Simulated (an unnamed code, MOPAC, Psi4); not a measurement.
System: methyl chloride, CH$_{3}$Cl, charge 0, multiplicity 1. SMILES: CCl
Geometry from a B3LYP-D3(BJ)/def2-TZVP (unnamed code) optimisation:
```
C
H 1 1.0858
H 1 1.0858 2 110.57
H 1 1.0858 2 110.57 3 -122.80
Cl 1 1.7944 2 108.35 3 118.60
```

PM3 beside other levels, property by property. Set-up: open shells spin-unrestricted; spin-orbit terms left out; non-relativistic; 6-311+G** with 5d, 6d on Na to Ar in the unnamed code; dispersion terms only where a functional's name holds one; six Cartesian d functions in 6-31G* and its kin unless marked 5d; each state is the SCF solution reached for its charge and spin. Ab initio and DFT rows: single points at B3LYP-D3(BJ) geometries (unnamed code), with unscaled harmonic terms from B3LYP/6-31G* at its own minima, enthalpies of formation by atomisation with measured atoms. Semi-empirical rows: MOPAC heats of formation at their own minima for 298 K; differences of heats of formation at the shared geometry for vertical values; dipoles at the shared geometry.

Measured values: Active Thermochemical Tables 1.112 (ions: stationary electron), as tabulated in the package chemicals; CCCBDB table in ASE; NIST CCCBDB, as tabulated in the package chemicals; they hold spin-orbit and core effects, anharmonicity. 

```csv
property,PM3 (MOPAC),B3LYP/STO-3G (unnamed code),B3LYP/6-311+G** (unnamed code),wB97X-D/6-31G* (Psi4),to compare with
size of the dipole moment (D),1.47,2.08,2.08,2.13,1.87 measured
vertical ionisation energy to the doublet (eV),10.39,10.60,11.34,11.35,11.29 measured
enthalpy of formation at 298 K (kcal/mol),-14.7,-90.4,-14.2,-18.8,-19.7 measured
"C-Cl bond dissociation enthalpy at 298 K, to [CH3] (CH3) + Cl atom (kcal/mol)",71.6,92.7,77.6,84.4,83.8 measured
```

As the rows show:
- size of the dipole moment: PM3 lies 0.40 D below the measured value.
- vertical ionisation energy to the doublet: PM3 lies 0.90 eV below the measured value.
- enthalpy of formation at 298 K: PM3 lies 5.0 kcal/mol above the measured value.
- C-Cl bond dissociation enthalpy at 298 K, to [CH3] (CH3) + Cl atom: PM3 lies 12.2 kcal/mol below the measured value.

The properties are those with a value to compare with, at most eight drawn at random. No case is left out for the size of its miss. Left out are saddle points of the reference geometry, anions that the best level run finds unbound, excited spin states, species near biochemistry, cases with under five habitual levels, runs that failed or whose electronic state is in doubt, and table entries that another table contradicts.
